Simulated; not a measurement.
System: sum formula AlH₂F (charge 0, singlet). 
Geometry from a B3LYP-D3(BJ)/def2-TZVP optimisation:
SMILES: [F][AlH2]
```xyz
4

F      1.0774    -0.1894    -0.0104
Al    -0.5530     0.0972     0.0053
H     -1.4963    -1.1576     0.0018
H     -1.0116     1.5985     0.0224
```


Wanted: enthalpy of formation at 298 K (from the atomisation energy, B3LYP-D3(BJ)/def2-TZVP harmonic zero-point and thermal terms from the program, and the atoms' enthalpies of formation in the G2/97 table; no spin-orbit terms, and no core term in the frozen-core levels), in kJ/mol. Cores are frozen in the correlated levels unless marked. Open shells are spin-unrestricted. Spin-orbit coupling is left out. Non-relativistic. The coupled-cluster limit lacks core correlation, which all-electron functionals hold. Basis-set limits of correlation are two-point, X^-3; Hartree-Fock from the larger set (for Q and 5 zeta extrapolated as (X+1)exp(-9√X)).

```csv
level,program,enthalpy of formation at 298 K (kJ/mol)
HF/aug-cc-pV(T+d)Z,unnamed code,-51.4
"HF/CBS(cc-pV(Q+d)Z,cc-pV(5+d)Z)",unnamed code,-56.9
```

Problem. Estimate the value at CCSD(T)/CBS(cc-pV(Q+d)Z,cc-pV(5+d)Z) as computed with an electronic-structure code.

Solution. -335.7 kJ/mol, so HF/CBS(cc-pV(Q+d)Z,cc-pV(5+d)Z) differs from it by 278.8 kJ/mol.
